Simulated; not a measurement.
**CH4BCl: two geometries relaxed**

Aim: relax the geometries before and after the reaction (reductive elimination), and see whether they are two minima and how far apart in energy. Meant to form: H2–Cl3; to break: B1–H2, B1–Cl3. The start is a guess near the saddle point, from which both ends are pulled out.

All numbers below are computed with an electronic-structure code (RKS r2SCAN/def2-SVP).

**1. The starting structure**

Bond lengths: B1–Cl3 2.060 Å, B1–C4 1.600 Å, C4–H5 1.110 Å, C4–H6 1.110 Å, C4–H7 1.110 Å. Angles: Cl3–B1–C4 155.3°, B1–C4–H5 109.5°, B1–C4–H6 109.5°, B1–C4–H7 109.5°, H5–C4–H6 109.4°, H5–C4–H7 109.4°, H6–C4–H7 109.4°.

Coordinates:

```xyz
7

B     0.0000    0.0000    0.0000
H     0.5157    0.0000    1.2908
Cl    2.0511    0.0000    0.1912
C    -1.3856    0.0000   -0.8000
H    -1.9458   -0.9305   -0.5708
H    -1.9898    0.8797   -0.4946
H    -1.1839    0.0508   -1.8903
```

**2. Pulling towards end A**

Springs on the bonds that form and break draw the guess towards this end; the thresholds are loose.

File input.yaml:

```yaml
crystal:
  periodic: [false, false, false]
  atoms:
    - { symbol: B, position_ang: [0.0, 0.0, 0.0] }
    - { symbol: H, position_ang: [0.5157, 0.0, 1.2908] }
    - { symbol: Cl, position_ang: [2.0511, 0.0, 0.1912] }
    - { symbol: C, position_ang: [-1.3856, 0.0, -0.8] }
    - { symbol: H, position_ang: [-1.9458, -0.9305, -0.5708] }
    - { symbol: H, position_ang: [-1.9898, 0.8797, -0.4946] }
    - { symbol: H, position_ang: [-1.1839, 0.0508, -1.8903] }
basis:
  gaussian: { orbitals: def2-SVP }
hamiltonian:
  xc: r2scan
relax:
  f_tol: 0.15
  max_steps: 25
  restrain:
    - { distance: [1, 2], at: 2.57, k: 30.0 }
    - { distance: [0, 1], at: 1.19, k: 30.0 }
    - { distance: [0, 2], at: 1.86, k: 30.0 }
output:
  orbitals: {}
```

On the command line:

```sh
$ dft run input.yaml --threads 1 --pin off --max-ram 2048MiB --backend cpu --events-out ev --progress --plain --runs-dir out
```

Output, cut to the lines that bear on the results:

```text
Warning: RAYON_NUM_THREADS=1 ignored (pool sized by the plan → 1); use --threads N
[...]
Functional definition: r2SCAN
[...]
739 factors; their error is unknown
[...]
mean field -14291.94040504 eV, -525.2191224602 hartree, gradient 7.3e-5 eV, S^2 0.000000; 0 other end points of the search recorded, 0 dependent functions left out
[...]
reference -14291.94041305 eV, -525.2191227543 hartree; 16, 16 occupied and 50, 50 virtual orbitals, 739 factors
relax step   1: F+E_penalty+E_count = -14291.94040504 eV  Δ(F+E_penalty+E_count) = +0.000e0 eV  max|allowed force component| = 4.947e0 eV/Å  E_restraint = 8.16584853 eV  max|allowed force component, restraints' pulls added| = 2.311e1 eV/Å  Δτ_max = 0.0000 Å  (26 SCF iters, accepted)
[...]
relax step   6: F+E_penalty+E_count = -14294.98406324 eV  Δ(F+E_penalty+E_count) = -3.449e-2 eV  max|allowed force component| = 1.198e0 eV/Å  E_restraint = 0.01854954 eV  max|allowed force component, restraints' pulls added| = 2.870e-1 eV/Å  Δτ_max = 0.0620 Å  (28 SCF iters, accepted)
[...]
relax step   7: F+E_penalty+E_count = -14294.99341314 eV  Δ(F+E_penalty+E_count) = -9.350e-3 eV  max|allowed force component| = 1.106e0 eV/Å  E_restraint = 0.02098555 eV  max|allowed force component, restraints' pulls added| = 1.436e-1 eV/Å  Δτ_max = 0.0543 Å  (27 SCF iters, accepted)
  distance H 1 - Cl 2 = 2.5697 Å
  distance B 0 - H 1 = 1.1966 Å
  distance B 0 - Cl 2 = 1.8232 Å
739 factors; their error is unknown
[...]
mean field -14294.99341314 eV, -525.3313184384 hartree, gradient 1.4e-5 eV, S^2 0.000000; 1 other end points of the search recorded, 0 dependent functions left out
[...]
reference -14294.99342090 eV, -525.3313187235 hartree; 16, 16 occupied and 50, 50 virtual orbitals, 739 factors
Total energy: -14294.99342090 eV, -525.3313187235 hartree
Atom 0 at     0.046160     0.010338     0.232949 Å, force     1.106182    -0.149552    -0.566440 eV/Å
Atom 1 at    -0.043660    -0.008453     1.426063 Å, force     0.004474     0.039735     0.210102 eV/Å
Atom 2 at     1.750932    -0.004623    -0.413236 Å, force    -1.049628     0.039280     0.407873 eV/Å
Atom 3 at    -1.167153     0.003715    -0.725537 Å, force    -0.064202     0.078656    -0.022385 eV/Å
Atom 4 at    -1.774413    -0.900724    -0.534372 Å, force     0.015406     0.014330     0.023548 eV/Å
Atom 5 at    -1.830125     0.849562    -0.466016 Å, force    -0.025013    -0.019739    -0.014534 eV/Å
Atom 6 at    -0.920042     0.050185    -1.793551 Å, force     0.012780    -0.002709    -0.038165 eV/Å
Dipole moment:    -0.346792     0.001990    -0.019999 e Å
```

Run time: 15 s. Hardware: 1 thread of AMD EPYC 7R43 (Zen 3), shared host; peak memory 0.15 GiB.

The steps of the relaxation:

| step | energy from step 1 (eV) | largest force component (eV/Å) |
| --- | --- | --- |
| 1 | 0.0000 | 4.9472 |
| 2 | -1.3115 | 2.7350 |
| 3 | -2.1869 | 2.5897 |
| 4 | -2.7426 | 2.2111 |
| 5 | -3.0092 | 1.4082 |
| 6 | -3.0437 | 1.1981 |
| 7 | -3.0530 | 1.1062 |

Step 1 is the start. Energies and forces in the table leave out the springs, which the log lists apart; the run stops on the force with the springs' pull added.

After: Bond lengths: B1–H2 1.197 Å, B1–Cl3 1.823 Å, B1–C4 1.546 Å, C4–H5 1.106 Å, C4–H6 1.106 Å, C4–H7 1.097 Å. Angles: H2–B1–Cl3 115.1°, H2–B1–C4 124.0°, Cl3–B1–C4 120.9°, B1–C4–H5 109.1°, B1–C4–H6 108.8°, B1–C4–H7 115.2°, H5–C4–H6 104.8°, H5–C4–H7 109.1°, H6–C4–H7 109.3°.

Pairs that crossed the distance rule for bonds on the way: came closer B1–H2.

**3. Relaxing end A**

It starts where the restrained run ended.

File input.yaml:

```yaml
crystal:
  periodic: [false, false, false]
  atoms:
    - { symbol: B, position_ang: [0.04616, 0.010338, 0.232949] }
    - { symbol: H, position_ang: [-0.04366, -0.008453, 1.426063] }
    - { symbol: Cl, position_ang: [1.750932, -0.004623, -0.413236] }
    - { symbol: C, position_ang: [-1.167153, 0.003715, -0.725537] }
    - { symbol: H, position_ang: [-1.774413, -0.900724, -0.534372] }
    - { symbol: H, position_ang: [-1.830125, 0.849562, -0.466016] }
    - { symbol: H, position_ang: [-0.920042, 0.050185, -1.793551] }
basis:
  gaussian: { orbitals: def2-SVP }
hamiltonian:
  xc: r2scan
relax:
  f_tol: 0.03
  max_steps: 50
```

On the command line:

```sh
$ dft run input.yaml --threads 1 --pin off --max-ram 2048MiB --backend cpu --events-out ev --progress --plain --runs-dir out
```

Output, cut to the lines that bear on the results:

```text
Warning: RAYON_NUM_THREADS=1 ignored (pool sized by the plan → 1); use --threads N
[...]
[... 1 set-up line as earlier in the session ...]
[...]
739 factors; their error is unknown
[...]
mean field -14294.99338503 eV, -525.3313174055 hartree, gradient 4.8e-5 eV, S^2 0.000000; 0 other end points of the search recorded, 0 dependent functions left out
[...]
reference -14294.99339275 eV, -525.3313176891 hartree; 16, 16 occupied and 50, 50 virtual orbitals, 739 factors
relax step   1: F+E_penalty+E_count = -14294.99338503 eV  Δ(F+E_penalty+E_count) = +0.000e0 eV  max|allowed force component| = 1.106e0 eV/Å  Δτ_max = 0.0000 Å  (25 SCF iters, accepted)
[...]
relax step   6: F+E_penalty+E_count = -14295.03188452 eV  Δ(F+E_penalty+E_count) = -2.806e-4 eV  max|allowed force component| = 3.091e-2 eV/Å  Δτ_max = 0.0081 Å  (28 SCF iters, accepted)
[...]
mean field -14295.03194368 eV, -525.3327344097 hartree, gradient 9.1e-6 eV, S^2 0.000000; 1 other end points of the search recorded, 0 dependent functions left out
[...]
reference -14295.03195143 eV, -525.3327346943 hartree; 16, 16 occupied and 50, 50 virtual orbitals, 739 factors
Total energy: -14295.03195143 eV, -525.3327346943 hartree
Atom 0 at     0.066804     0.001992     0.221620 Å, force     0.002767    -0.000012    -0.001746 eV/Å
Atom 1 at    -0.041202    -0.005364     1.423562 Å, force    -0.000618    -0.000454     0.004817 eV/Å
Atom 2 at     1.715945    -0.005500    -0.398134 Å, force     0.000197     0.000692    -0.001228 eV/Å
Atom 3 at    -1.161761     0.007668    -0.728026 Å, force    -0.001713    -0.001726    -0.001593 eV/Å
Atom 4 at    -1.764680    -0.897732    -0.528119 Å, force    -0.000093    -0.000546    -0.001352 eV/Å
Atom 5 at    -1.828115     0.848635    -0.464372 Å, force     0.000627     0.001916    -0.002179 eV/Å
Atom 6 at    -0.925292     0.050301    -1.800232 Å, force    -0.001168     0.000131     0.003280 eV/Å
Dipole moment:    -0.279646    -0.002526    -0.037500 e Å
```

It took 16 s on 1 thread of AMD EPYC 7R43 (Zen 3), shared host; peak memory 0.14 GiB.

Step by step:

| step | energy from step 1 (eV) | largest force component (eV/Å) |
| --- | --- | --- |
| 1 | 0.0000 | 1.1058 |
| 2 | -0.0229 | 0.7144 |
| 3 | -0.0358 | 0.2861 |
| 4 | -0.0380 | 0.0883 |
| 5 | -0.0382 | 0.0552 |
| 6 | -0.0385 | 0.0309 |
| 7 | -0.0386 | 0.0048 |

Step 1 is the start.

After: Bond lengths: B1–H2 1.207 Å, B1–Cl3 1.762 Å, B1–C4 1.553 Å, C4–H5 1.106 Å, C4–H6 1.105 Å, C4–H7 1.099 Å. Angles: H2–B1–Cl3 115.7°, H2–B1–C4 122.6°, Cl3–B1–C4 121.7°, B1–C4–H5 108.5°, B1–C4–H6 109.5°, B1–C4–H7 115.3°, H5–C4–H6 104.5°, H5–C4–H7 109.0°, H6–C4–H7 109.5°.

[end of part 1 of 2]
